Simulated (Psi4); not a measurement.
# SiHCl (SMILES [SiH]Cl): MP3/cc-pVTZ

Aim: the energy change on altering one bond length of SiHCl at MP3/cc-pVTZ, from 2 runs. Input form: an ASE script.

The calculation is run with Psi4 1.11.

2 further runs of the same task are left out: 2 that didn't finish.

## (1) The system as given

SiHCl: 3 atoms, total charge 0, spin state singlet. As SMILES, `[SiH]Cl`. The coordinates come from a PBE0-D4/def2-TZVP relaxation.

Bond lengths: Si1–Cl2 2.077 Å, Si1–H3 1.529 Å. Angles: Cl2–Si1–H3 94.7°.

## (2) The energy at MP3/cc-pVTZ

clhsi.xyz

```xyz
3
ClHSi
Si    -0.548300     0.570970    -0.233910
Cl     1.275420     0.352820     0.736230
H     -0.727130    -0.923790    -0.502320
```

run.py

```python
import numpy as np
from ase.calculators.psi4 import Psi4
from ase.io import read

a = read('clhsi.xyz')
calc = Psi4(atoms=a, method='mp3', basis='cc-pVTZ', memory='2200MB', num_threads=1, charge=0, multiplicity=1, label='calc')
calc.psi4.set_options({'puream': True, 'e_convergence': 1e-09, 'd_convergence': 1e-08, 'scf_type': 'pk', 'num_frozen_docc': 10, 'mp_type': 'conv'})
a.calc = calc

print(f'energy: {a.get_potential_energy():.6f} eV')
```

Started as:

```bash
$ python run.py
```

calc.dat (excerpt; [...] marks lines left out):

```text
[...]
  Running in c1 symmetry.
[...]
  Nuclear repulsion =   68.835515998020284
[...]
  Multiplicity = 1
[...]
  Nalpha       = 16
  Nbeta        = 16
[...]
    Number of basis functions: 82
[...]
   @RHF iter   1:  -749.02609986042103   -5.00500e-01   2.00139e-03 ADIIS/DIIS
[...]
   @RHF iter  10:  -749.04104233328087   -3.76303e-11   9.81629e-09 DIIS
[...]
    Orbital Energies [Eh]
    ---------------------
    Doubly Occupied:
       1A   -104.831727     2A    -68.841709     3A    -10.558397
       4A     -8.024655     5A     -8.023891     6A     -8.023458
       7A     -6.183786     8A     -4.285576     9A     -4.285163
      10A     -4.283762    11A     -1.097498    12A     -0.672882
      13A     -0.520512    14A     -0.479794    15A     -0.472788
      16A     -0.348676
[...]
  @RHF Final Energy:  -749.04104233328087
   => Energetics <=
    Nuclear Repulsion Energy =             68.8355159980202842
    One-Electron Energy =               -1173.8845706761217116
    Two-Electron Energy =                 356.0080123448204290
    Total Energy =                       -749.0410423332809842
[...]
 Multipole Moments:
 ------------------------------------------------------------------------------------
     Multipole            Electronic (a.u.)      Nuclear  (a.u.)        Total (a.u.)
 ------------------------------------------------------------------------------------
 L = 1.  Multiply by 2.5417464519 to convert [e a0] to [Debye]
 Dipole X            :          1.4568743           -1.8807319           -0.4238576
 Dipole Y            :          1.1150323           -1.1953285           -0.0802962
 Dipole Z            :          0.9223476           -1.1627930           -0.2404455
 Magnitude           :                                                    0.4938793
[...]
	SCS-MP2 Total Energy (a.u.)        :  -749.33230843941192
	SOS-MP2 Total Energy (a.u.)        :  -749.33366573417982
[...]
	SOS-PI-MP2 Total Energy (a.u.)     :  -749.35617522655673
[...]
	MP2 Total Energy (a.u.)            :  -749.32959384987578
[...]
	SCS-MP3 Total Energy (a.u.)        :  -749.34006589806359
[...]
	MP3 Total Energy (a.u.)            :  -749.36062368448268
[...]
```

Standard output:

```text
energy: -20391.141203 eV
```

Wall time 49 s (1 thread of Intel Xeon at 2.50GHz (Skylake/Cascade Lake), shared host); peak memory 0.52 GiB.

## (3) The distorted shape

run_ase.py

```python
import numpy as np
from ase.calculators.psi4 import Psi4
from ase import Atoms

a = Atoms(['Si', 'Cl', 'H'], positions=[
    [-1.095375, 0.636410, -0.524930],
    [1.275420, 0.352820, 0.736230],
    [-1.274205, -0.858350, -0.793340],
])
calc = Psi4(atoms=a, method='mp3', basis='cc-pVTZ', memory='2200MB', num_threads=1, charge=0, multiplicity=1, label='psi4-calc')
calc.psi4.set_options({'puream': True, 'e_convergence': 1e-09, 'd_convergence': 1e-08, 'scf_type': 'pk', 'num_frozen_docc': 10, 'mp_type': 'conv'})
a.calc = calc

print(f'energy: {a.get_potential_energy():.6f} eV')
```

Started as:

```bash
$ python run_ase.py
```

psi4-calc.dat (excerpt; [...] marks lines left out):

```text
[...]
  Running in c1 symmetry.
[...]
  Nuclear repulsion =   54.287710093059282
[...]
  Multiplicity = 1
[...]
  Nalpha       = 16
  Nbeta        = 16
[...]
    Number of basis functions: 82
[...]
   @RHF iter   1:  -748.94498066556298   -8.36210e-01   3.11509e-03 DIIS/ADIIS
[...]
   @RHF iter  12:  -748.99098046777510   -3.06954e-12   4.01019e-09 DIIS
[...]
    Orbital Energies [Eh]
    ---------------------
    Doubly Occupied:
       1A   -104.775047     2A    -68.908585     3A    -10.497784
       4A     -7.963920     5A     -7.963221     6A     -7.963056
       7A     -6.246335     8A     -4.346927     9A     -4.345774
      10A     -4.345152    11A     -0.997955    12A     -0.688001
      13A     -0.457802    14A     -0.407617    15A     -0.404921
      16A     -0.383233
[...]
  @RHF Final Energy:  -748.99098046777510
   => Energetics <=
    Nuclear Repulsion Energy =             54.2877100930592817
    One-Electron Energy =               -1145.1667231292794895
    Two-Electron Energy =                 341.8880325684449986
    Total Energy =                       -748.9909804677752163
[...]
 Multipole Moments:
 ------------------------------------------------------------------------------------
     Multipole            Electronic (a.u.)      Nuclear  (a.u.)        Total (a.u.)
 ------------------------------------------------------------------------------------
 L = 1.  Multiply by 2.5417464519 to convert [e a0] to [Debye]
 Dipole X            :          0.4570797           -2.3946557           -1.9375761
 Dipole Y            :          1.1860485           -1.1338540            0.0521944
 Dipole Z            :          0.3849482           -1.4361781           -1.0512298
 Magnitude           :                                                    2.2049965
[...]
	SCS-MP2 Total Energy (a.u.)        :  -749.28141005032512
	SOS-MP2 Total Energy (a.u.)        :  -749.28371067906539
[...]
	SOS-PI-MP2 Total Energy (a.u.)     :  -749.30622838762622
[...]
	MP2 Total Energy (a.u.)            :  -749.27680879284412
[...]
	SCS-MP3 Total Energy (a.u.)        :  -749.28930727262286
[...]
	MP3 Total Energy (a.u.)            :  -749.30839768203509
[...]
```

The script printed:

```text
energy: -20389.720061 eV
```

Wall time 52 s (1 thread of Intel Xeon at 2.50GHz (Skylake/Cascade Lake), shared host); peak memory 0.52 GiB.

## (4) Outcome

Level: MP3/cc-pVTZ, 10 core orbitals frozen.

```
                                                           quantity          value
                                          first shape: total energy  -749.36062 Eh
                   first shape: HOMO energy (Hartree–Fock orbitals)       -9.49 eV
                   first shape: LUMO energy (Hartree–Fock orbitals)        0.26 eV
                 first shape: HOMO–LUMO gap (Hartree–Fock orbitals)        9.75 eV
          first shape: correlation energy (10 core orbitals frozen)     -319.6 mEh
                                      distorted shape: total energy  -749.30840 Eh
               distorted shape: HOMO energy (Hartree–Fock orbitals)      -10.43 eV
               distorted shape: LUMO energy (Hartree–Fock orbitals)       -0.92 eV
             distorted shape: HOMO–LUMO gap (Hartree–Fock orbitals)        9.51 eV
      distorted shape: correlation energy (10 core orbitals frozen)     -317.4 mEh
energy change with the Si1–Cl2 bond stretched from 2.077 to 2.700 Å       1.421 eV
```

In words: With the Si1–Cl2 bond stretched from 2.077 to 2.700 Å the energy rises by 1.42 eV (137 kJ/mol). The first shape isn't relaxed at this level, so the change isn't measured from a minimum.
